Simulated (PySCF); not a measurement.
# C2H3NO (Nitrosoethylene): HF/3-21G

Aim: the energy change on altering one bond length of C2H3NO (Nitrosoethylene) at HF/3-21G, from 2 runs. 

The results are computed with PySCF 2.14.0.

2 further runs of the same task are left out: 2 set aside as unsound or not needed.

### 1 The system as given

C2H3NO: 7 atoms, total charge 0, spin state singlet. SMILES: `C=CN=O`. The shape is that of a GFN2-xTB optimisation. This is one conformer, not always the lowest.

Bond lengths: C1–C2 1.333 Å, C2–N3 1.394 Å, N3–O4 1.223 Å, C1–H5 1.076 Å, C1–H6 1.077 Å, C2–H7 1.089 Å. Angles: C1–C2–N3 117.8°, C2–N3–O4 116.8°, C1–C2–H7 123.3°, N3–C2–H7 119.0°, C2–C1–H5 122.2°, C2–C1–H6 120.0°, H5–C1–H6 117.8°.

### 2 The energy at HF/3-21G

File calc.py:

```python
from pyscf import gto, scf

mol = gto.M(
    atom='''
C      0.081500     0.995430    -0.388800
C     -0.094490    -0.113520     0.329820
N      0.130530    -1.337440    -0.299060
O     -0.034450    -2.342590     0.377050
H     -0.070210     1.977120     0.025920
H      0.388770     0.927080    -1.419090
H     -0.401660    -0.106080     1.374160
''',
    basis='3-21g',
    verbose=3,
    max_memory=1860,
    spin=0,
)

mf = scf.RHF(mol)
mf.conv_tol = 1e-10
mf.kernel()
if not mf.converged:
    mf = mf.newton().run(mf.mo_coeff, mf.mo_occ)

e_final = mf.e_tot
print(f'total energy: {e_final:.8f} hartree')
```

Run with:

```console
OMP_NUM_THREADS=1 python calc.py
```

Standard output:

```text
converged SCF energy = -205.497721257598
total energy: -205.49772126 hartree
```

It took 0.64 s on 1 thread of Arm Neoverse V1, shared host; peak memory 0.12 GiB.

### 3 The distorted shape at the same level

File calc.py:

```python
from pyscf import gto

molecule = gto.M(
    atom='''
C        0.157361       0.504549      -0.596175
C       -0.018629      -0.604401       0.122445
N        0.206391      -1.828321      -0.506435
O        0.041411      -2.833471       0.169675
H       -0.070210       1.977120       0.025920
H        0.464631       0.436199      -1.626465
H       -0.325799      -0.596961       1.166785
''',
    verbose=4,
    spin=0,
    charge=0,
    max_memory=1860,
    basis='3-21g',
)

mf = molecule.RHF()
mf.conv_tol = 1e-10
mf.kernel()
if not mf.converged:
    mf = mf.newton().run(mf.mo_coeff, mf.mo_occ)

energy = mf.e_tot
print('Final energy', energy)
```

Run with:

```console
OMP_NUM_THREADS=1 python calc.py
```

Standard output:

```text
PySCF version 2.14.0

[INPUT] num. atoms = 7
[INPUT] num. electrons = 30
[INPUT] charge = 0
[INPUT] spin (= nelec alpha-beta = 2S) = 0
[INPUT] symmetry False subgroup None
[INPUT] Mole.unit = angstrom
[INPUT] Symbol           X                Y                Z      unit          X                Y                Z       unit  Magmom
[INPUT]  1 C      0.157361000000   0.504549000000  -0.596175000000 AA    0.297369192688   0.953459426423  -1.126607472313 Bohr   0.0
[INPUT]  2 C     -0.018629000000  -0.604401000000   0.122445000000 AA   -0.035203707975  -1.142152359413   0.231387515322 Bohr   0.0
[INPUT]  3 N      0.206391000000  -1.828321000000  -0.506435000000 AA    0.390022464575  -3.455025957791  -0.957023449894 Bohr   0.0
[INPUT]  4 O      0.041411000000  -2.833471000000   0.169675000000 AA    0.078255448544  -5.354484171897   0.320639280186 Bohr   0.0
[INPUT]  5 H     -0.070210000000   1.977120000000   0.025920000000 AA   -0.132677671206   3.736215315400   0.048981701149 Bohr   0.0
[INPUT]  6 H      0.464631000000   0.436199000000  -1.626465000000 AA    0.878025338983   0.824296645809  -3.073573401191 Bohr   0.0
[INPUT]  7 H     -0.325799000000  -0.596961000000   1.166785000000 AA   -0.615670881657  -1.128092797046   2.204904096251 Bohr   0.0

nuclear repulsion = 103.303986830499
number of shells = 26
number of NR pGTOs = 69
number of NR cGTOs = 42
basis = 3-21g
ecp = {}

******** <class 'pyscf.scf.hf.RHF'> ********
method = RHF
initial guess = minao
damping factor = 0
level_shift factor = 0
DIIS = <class 'pyscf.scf.diis.CDIIS'>
diis_start_cycle = 1
diis_space = 8
diis_damp = 0
SCF conv_tol = 1e-10
SCF conv_tol_grad = None
SCF max_cycles = 50
direct_scf = True
direct_scf_tol = 1e-13
Set gradient conv threshold to 1e-05
Initial guess from minao.
init E= -205.825175795858
  HOMO = -0.199790077668944  LUMO = -0.0779011595374559  gap/eV = 3.31677
cycle= 1 E= -205.259709448588  delta_E= 0.565  |g|= 0.699  |ddm|= 2.83
  HOMO = -0.28935783827424  LUMO = 3.1233079424986e-05  gap/eV = 7.87468
cycle= 2 E= -205.31308256513  delta_E= -0.0534  |g|= 0.702  |ddm|= 1.27
  HOMO = -0.381032260167752  LUMO = 0.0352270259822656  gap/eV = 11.32699
cycle= 3 E= -205.404107500096  delta_E= -0.091  |g|= 0.0691  |ddm|= 0.752
  HOMO = -0.390218962555807  LUMO = 0.0613423102870994  gap/eV = 12.28761
cycle= 4 E= -205.407615752378  delta_E= -0.00351  |g|= 0.0274  |ddm|= 0.225
  HOMO = -0.395825304892985  LUMO = 0.0581758005580877  gap/eV = 12.35400
cycle= 5 E= -205.408072701681  delta_E= -0.000457  |g|= 0.0124  |ddm|= 0.0629
  HOMO = -0.398927666983659  LUMO = 0.0585558416756893  gap/eV = 12.44876
cycle= 6 E= -205.408184922805  delta_E= -0.000112  |g|= 0.00533  |ddm|= 0.0386
  HOMO = -0.398732222072462  LUMO = 0.0591077067791352  gap/eV = 12.45846
cycle= 7 E= -205.408203404887  delta_E= -1.85e-05  |g|= 0.00242  |ddm|= 0.0129
  HOMO = -0.399226187047232  LUMO = 0.0591738573033429  gap/eV = 12.47370
cycle= 8 E= -205.408206885256  delta_E= -3.48e-06  |g|= 0.000779  |ddm|= 0.00597
  HOMO = -0.399359600922322  LUMO = 0.0591017465358377  gap/eV = 12.47537
cycle= 9 E= -205.408207342915  delta_E= -4.58e-07  |g|= 0.00029  |ddm|= 0.00198
  HOMO = -0.399337263881844  LUMO = 0.0591082691619573  gap/eV = 12.47494
cycle= 10 E= -205.408207401743  delta_E= -5.88e-08  |g|= 8e-05  |ddm|= 0.00077
  HOMO = -0.39934930653462  LUMO = 0.0591012361845009  gap/eV = 12.47507
cycle= 11 E= -205.408207406233  delta_E= -4.49e-09  |g|= 1.32e-05  |ddm|= 0.000282
  HOMO = -0.39934940792795  LUMO = 0.0591017780623737  gap/eV = 12.47509
cycle= 12 E= -205.408207406349  delta_E= -1.16e-10  |g|= 5.77e-06  |ddm|= 3.72e-05
  HOMO = -0.399350007080969  LUMO = 0.0591022176103504  gap/eV = 12.47512
cycle= 13 E= -205.408207406368  delta_E= -1.9e-11  |g|= 3.14e-06  |ddm|= 1.69e-05
  HOMO = -0.399349574760357  LUMO = 0.0591022253320772  gap/eV = 12.47511
Extra cycle  E= -205.408207406373  delta_E= -5.57e-12  |g|= 2.14e-06  |ddm|= 5.94e-06
converged SCF energy = -205.408207406373
Final energy -205.40820740637338
```

Run time: 0.76 s. Hardware: 1 thread of Arm Neoverse V1, shared host; peak memory 0.14 GiB.

### 4 Outcome

Level: HF/3-21G.

| quantity | value |
| --- | --- |
| first shape: total energy | -205.49772 Eh |
| first shape: dipole moment | 3.63 D |
| first shape: HOMO energy | -10.80 eV |
| first shape: LUMO energy | 1.66 eV |
| first shape: HOMO–LUMO gap | 12.46 eV |
| distorted shape: total energy | -205.40821 Eh |
| distorted shape: dipole moment | 3.42 D |
| distorted shape: HOMO energy | -10.87 eV |
| distorted shape: LUMO energy | 1.61 eV |
| distorted shape: HOMO–LUMO gap | 12.48 eV |
| energy change with the C1–H5 bond stretched from 1.076 to 1.615 Å | 2.436 eV |

With the C1–H5 bond stretched from 1.076 to 1.615 Å the energy rises by 2.44 eV (235 kJ/mol). The first shape isn't relaxed at this level, so the change isn't measured from a minimum. Mulliken charges (first shape) run from -0.37 on C1 to +0.26 on H7; they depend strongly on the basis.
